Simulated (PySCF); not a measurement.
# One shape, several levels: [CHO2]− (formate(1-))

Aim: a comparison of 6 runs (B3LYP/cc-pVTZ, PBE0/cc-pVTZ, SVWN5/cc-pVTZ, r2SCAN/cc-pVTZ, revPBE/cc-pVTZ, CCSD(T)/cc-pVTZ) of [CHO2]− (formate(1-)). The job is set up through a Python script.

Program for the calculation: PySCF 2.14.0.

1 further run of the same task is left out (set aside as unsound or not needed).

**1. Starting point**

[CHO2]− has 4 atoms, charge -1, and is taken as a singlet. As SMILES, `O=C[O-]`. One bond was lengthened or shortened from a relaxed shape.

Bond lengths: O1–C2 1.414 Å, C2–O3 1.230 Å, C2–H4 1.190 Å. Angles: O1–C2–O3 131.6°, O1–C2–H4 114.2°, O3–C2–H4 114.2°.

**2. The energy at B3LYP/cc-pVTZ (run 1)**

calc.py reads:

```python
from pyscf import gto, dft

mol = gto.Mole()
mol.atom = '''
O     -2.551143     0.042241     0.908854
C     -0.030500    -0.074550     0.029253
O      1.477823    -1.837267    -0.099985
H      0.774958     1.884813    -0.723368
'''
mol.verbose = 4
mol.spin = 0
mol.unit = 'bohr'
mol.charge = -1
mol.max_memory = 1860
mol.basis = 'cc-pvtz'
mol.build()

mf = dft.RKS(mol, xc='b3lyp')
mf.grids.level = 5
mf.conv_tol = 1e-10
mf.kernel()
if not mf.converged:
    mf = mf.newton().run(mf.mo_coeff, mf.mo_occ)

e_final = mf.e_tot
print('E = %.10f Eh' % e_final)
```

Started as:

```sh
$ OMP_NUM_THREADS=1 python calc.py
```

The program printed:

```text
PySCF version 2.14.0

[... 74 lines left out ...]
converged SCF energy = -189.248271572051
E = -189.2482715721 Eh
```

It took 14 s on 1 thread of Arm Neoverse V1, shared host; peak memory 0.51 GiB.

**3. A single-point energy at PBE0/cc-pVTZ (run 2)**

input.xyz reads:

```xyz
4
CHO2
O     -1.350007     0.022353     0.480945
C     -0.016140    -0.039450     0.015480
O      0.782030    -0.972240    -0.052910
H      0.410090     0.997400    -0.382790
```

input.py reads:

```python
from pyscf import gto, dft

molecule = gto.M(
    atom='input.xyz',
    basis='cc-pvtz',
    verbose=3,
    spin=0,
    charge=-1,
    max_memory=1860,
)

calc0 = dft.RKS(molecule, xc='pbe0')
calc0.conv_tol = 1e-10
calc0.grids.level = 5
calc0.kernel()
if not calc0.converged:
    calc0 = calc0.newton().run(calc0.mo_coeff, calc0.mo_occ)

e_tot = calc0.e_tot
print('E(%s) = %.9f' % ('PBE0', e_tot))
```

Started as:

```sh
$ OMP_NUM_THREADS=1 python input.py
```

The program printed:

```text
converged SCF energy = -189.035471614521
E(PBE0) = -189.035471615
```

It took 13 s on 1 thread of Arm Neoverse V1, shared host; peak memory 0.51 GiB.

Runs 3 to 4 aren't shown in full; the table further down has their settings and results.

**4. A single-point energy at revPBE/cc-pVTZ (run 5)**

mol.xyz reads:

```xyz
4
CHO2
O     -1.350007     0.022353     0.480945
C     -0.016140    -0.039450     0.015480
O      0.782030    -0.972240    -0.052910
H      0.410090     0.997400    -0.382790
```

calc.py reads:

```python
from pyscf import gto, dft

mol = gto.Mole()
mol.atom = 'mol.xyz'
mol.charge = -1
mol.verbose = 3
mol.basis = 'cc-pvtz'
mol.max_memory = 1860
mol.spin = 0
mol.build()

myscf = dft.RKS(mol)
myscf.xc = 'revpbe'
myscf.conv_tol = 1e-10
myscf.grids.level = 5
myscf.kernel()
if not myscf.converged:
    myscf = myscf.newton().run(myscf.mo_coeff, myscf.mo_occ)

e_final = myscf.e_tot
print('E = %.10f Eh' % e_final)
```

Started as:

```sh
$ OMP_NUM_THREADS=1 python calc.py
```

The program printed:

```text
converged SCF energy = -189.195921911794
E = -189.1959219118 Eh
```

Wall time 15 s (1 thread of Arm Neoverse V1, shared host); peak memory 0.51 GiB.

**5. The energy at CCSD(T)/cc-pVTZ (run 6)**

input.py reads:

```python
from pyscf import gto, scf, cc

mol = gto.M(
    atom='''
O   -1.350007   0.022353   0.480945
C   -0.016140  -0.039450   0.015480
O    0.782030  -0.972240  -0.052910
H    0.410090   0.997400  -0.382790
''',
    max_memory=1860,
    basis='cc-pvtz',
    charge=-1,
    verbose=3,
)

mf = scf.RHF(mol)
mf.conv_tol = 1e-10
mf.kernel()
if not mf.converged:
    mf = mf.newton().run(mf.mo_coeff, mf.mo_occ)

mycc = cc.CCSD(mf, frozen=3)
mycc.kernel()
e_t = mycc.ccsd_t()
e_tot = mycc.e_tot + e_t
print(f'total energy: {e_tot:.8f} hartree')
```

Started as:

```sh
$ OMP_NUM_THREADS=1 python input.py
```

The program printed:

```text
converged SCF energy = -188.228598951451
E(CCSD) = -188.8733067055197  E_corr = -0.6447077540688517
CCSD(T) correction = -0.0303415168331093
total energy: -188.90364822 hartree
```

Wall time 55 s (1 thread of Arm Neoverse V1, shared host); peak memory 0.72 GiB.

**6. All runs side by side**

```tsv
run	level	integration grid	frozen core orbitals	energy (Eh)	HOMO energy (eV)	LUMO energy (eV)	HOMO–LUMO gap (eV)	wall time
1	B3LYP/cc-pVTZ	5	–	-189.248272	-0.21	6.61	6.82	14 s
2	PBE0/cc-pVTZ	5	–	-189.035472	-0.47	6.91	7.38	13 s
3	SVWN5/cc-pVTZ	5	–	-187.839345	0.98	5.52	4.53	10 s
4	r2SCAN/cc-pVTZ	5	–	-189.152147	0.85	6.02	5.17	29 s
5	revPBE/cc-pVTZ	5	–	-189.195922	1.29	5.94	4.65	15 s
6	CCSD(T)/cc-pVTZ	–	3	-188.903648	-4.57	9.65	14.22	55 s
```

**7. Summary of results**

```
                                                    quantity          value
                                         run 6: total energy  -188.90365 Eh
                  run 6: HOMO energy (Hartree–Fock orbitals)       -4.57 eV
                  run 6: LUMO energy (Hartree–Fock orbitals)        9.65 eV
run 6: HOMO–LUMO gap (to an unbound level, set by the basis)       14.22 eV
          run 6: correlation energy (3 core orbitals frozen)     -675.0 mEh
                                       run 6: (T) correction     -30.34 mEh
                                        run 6: T1 diagnostic          0.022
```

In words: Over runs 1, 2, 3, 4, 5 the HOMO–LUMO gap runs from 4.53 eV (SVWN5/cc-pVTZ) to 7.38 eV (PBE0/cc-pVTZ). The empty levels of an anion lie above zero and hang on the basis. Totals of different functionals can't be ranked against each other. In runs 3, 4, 5 the HOMO lies above zero, so the outermost electron may be held by the basis alone. All runs together took 2.3 min, the longest 55 s.
